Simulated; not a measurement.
Pulling on the B1–H2 bond in BH3 (SMILES B) (multiplicity 1 held, fragments rigid). Energies count from the point at 1.189 Å.
Geometry at that point (charge 0, multiplicity 1):
```xyz
4

B      0.000     0.000     0.000
H     -0.127     1.183    -0.001
H     -0.960    -0.702    -0.015
H      1.088    -0.481     0.016
```

Signs of static correlation in cc-pVDZ, with CASSCF(2,2), from runs.

```json
[
 {"R (Å)": "0.952", "T1 of restricted CCSD": "0.005", "⟨S²⟩ of UHF": "0.000", "largest double amplitude of restricted CCSD": "0.042", "weight of the CASSCF reference in MRCISD": "0.953", "CASSCF natural occupations": "1.99 0.01"},
 {"R (Å)": "1.070", "T1 of restricted CCSD": "0.005", "⟨S²⟩ of UHF": "0.000", "largest double amplitude of restricted CCSD": "0.044", "weight of the CASSCF reference in MRCISD": "0.953", "CASSCF natural occupations": "1.99 0.01"},
 {"R (Å)": "1.189", "T1 of restricted CCSD": "0.005", "⟨S²⟩ of UHF": "0.000", "largest double amplitude of restricted CCSD": "0.045", "weight of the CASSCF reference in MRCISD": "0.952", "CASSCF natural occupations": "1.98 0.02"},
 {"R (Å)": "1.308", "T1 of restricted CCSD": "0.005", "⟨S²⟩ of UHF": "0.000", "largest double amplitude of restricted CCSD": "0.046", "weight of the CASSCF reference in MRCISD": "0.952", "CASSCF natural occupations": "1.98 0.02"},
 {"R (Å)": "1.427", "T1 of restricted CCSD": "0.007", "⟨S²⟩ of UHF": "0.000", "largest double amplitude of restricted CCSD": "0.057", "weight of the CASSCF reference in MRCISD": "0.953", "CASSCF natural occupations": "1.97 0.03"},
 {"R (Å)": "1.606", "T1 of restricted CCSD": "0.009", "⟨S²⟩ of UHF": "0.000", "largest double amplitude of restricted CCSD": "0.092", "weight of the CASSCF reference in MRCISD": "0.953", "CASSCF natural occupations": "1.95 0.05"},
 {"R (Å)": "1.784", "T1 of restricted CCSD": "0.013", "⟨S²⟩ of UHF": "0.000", "largest double amplitude of restricted CCSD": "…", "weight of the CASSCF reference in MRCISD": "0.953", "CASSCF natural occupations": "1.92 0.08"},
 {"R (Å)": "2.081", "T1 of restricted CCSD": "0.023", "⟨S²⟩ of UHF": "0.422", "largest double amplitude of restricted CCSD": "0.217", "weight of the CASSCF reference in MRCISD": "0.954", "CASSCF natural occupations": "1.85 0.15"},
 {"R (Å)": "2.379", "T1 of restricted CCSD": "0.036", "⟨S²⟩ of UHF": "0.739", "largest double amplitude of restricted CCSD": "…", "weight of the CASSCF reference in MRCISD": "0.954", "CASSCF natural occupations": "1.75 0.25"},
 {"R (Å)": "2.736", "T1 of restricted CCSD": "0.057", "⟨S²⟩ of UHF": "0.900", "largest double amplitude of restricted CCSD": "0.454", "weight of the CASSCF reference in MRCISD": "0.954", "CASSCF natural occupations": "1.57 0.43"},
 {"R (Å)": "3.211", "T1 of restricted CCSD": "0.086", "⟨S²⟩ of UHF": "0.973", "largest double amplitude of restricted CCSD": "0.645", "weight of the CASSCF reference in MRCISD": "0.955", "CASSCF natural occupations": "1.35 0.65"},
 {"R (Å)": "3.806", "T1 of restricted CCSD": "0.112", "⟨S²⟩ of UHF": "0.997", "largest double amplitude of restricted CCSD": "0.832", "weight of the CASSCF reference in MRCISD": "0.955", "CASSCF natural occupations": "1.16 0.84"}
]
```

Question: Complete the blanks.

Answer: 
- 1.784, largest double amplitude of restricted CCSD: 0.134
- 2.379, largest double amplitude of restricted CCSD: 0.316

Doubts at one or more of the structures used: a restricted determinant that unrestricted orbitals would lower (R-CCSD(T)/cc-pVDZ); other coupled-cluster roots lie near (R-CCSD(T)/cc-pVDZ); T1 above 0.05 (R-CCSD(T)/cc-pVDZ, U-CCSD(T)/cc-pVDZ); a spin-contaminated determinant (U-CCSD(T)/cc-pVDZ).
